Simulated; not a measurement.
**Relaxing HfPt3**

Level of theory: DFT PBE, scalar-relativistic, plane waves, PAW. Cutoff 420 eV, Γ-centred k mesh, Gaussian smearing, no spin polarisation in the final step.

The start puts HfPt3 on the A15 structure type (Pm-3n, No. 223), with Hf in place of Si, Pt in place of Cr, at a guessed volume.

```yaml
crystal:
  lattice:
    - [5.07460, 0.00000, 0.00000]
    - [0.00000, 5.07460, 0.00000]
    - [0.00000, 0.00000, 5.07460]
  atoms:
    - { symbol: Hf, position: [0.00000, 0.00000, 0.00000] }
    - { symbol: Hf, position: [0.50000, 0.50000, 0.50000] }
    - { symbol: Pt, position: [0.00000, 0.50000, 0.25000] }
    - { symbol: Pt, position: [0.00000, 0.50000, 0.75000] }
    - { symbol: Pt, position: [0.25000, 0.00000, 0.50000] }
    - { symbol: Pt, position: [0.75000, 0.00000, 0.50000] }
    - { symbol: Pt, position: [0.50000, 0.75000, 0.00000] }
    - { symbol: Pt, position: [0.50000, 0.25000, 0.00000] }
```

Cell and atoms relax at zero pressure; the relaxation can't lower the symmetry of the start. After a coarse first stage the cell is made exact in the group found at 0.06 Å.

Energies over the elements count from the elements' standard structures at the same level, with no empirical corrections.

Problem. Describe the relaxed structure.

Solution. It keeps Pm-3n (No. 223). The result has the A15 structure. Conventional cell: a = 5.160 Å. Hf has 12 Pt at 2.88 Å; Pt is coordinated by 2 Pt at 2.58 Å, 4 Hf at 2.88 Å and 8 Pt at 3.16 Å.

```
Hf Pt
1.0
     5.16039    0.00000    0.00000
     0.00000    5.16039    0.00000
     0.00000    0.00000    5.16039
Hf Pt
2 6
Direct
  0.00000 0.00000 0.00000
  0.50000 0.50000 0.50000
  0.00000 0.50000 0.25000
  0.00000 0.50000 0.75000
  0.25000 0.00000 0.50000
  0.75000 0.00000 0.50000
  0.50000 0.75000 0.00000
  0.50000 0.25000 0.00000
```

Problem. What are its volume, energy, density and gap?

Solution. The volume per atom is 17.18 Å³, the density is 18.46 g/cm³ and the energy over the elements is -0.80 eV/atom. The gap on the 8×8×8 mesh is 0 eV (a metal).

The final run used a 8×8×8 mesh on its 8-atom cell and 0.10 eV smearing. The k mesh leaves about 4 meV/atom of noise in metals. Spin–orbit coupling is left out. Symmetry constrained the relaxation, so the result can be a saddle point. The steps took of the order of 3 core-minutes in all.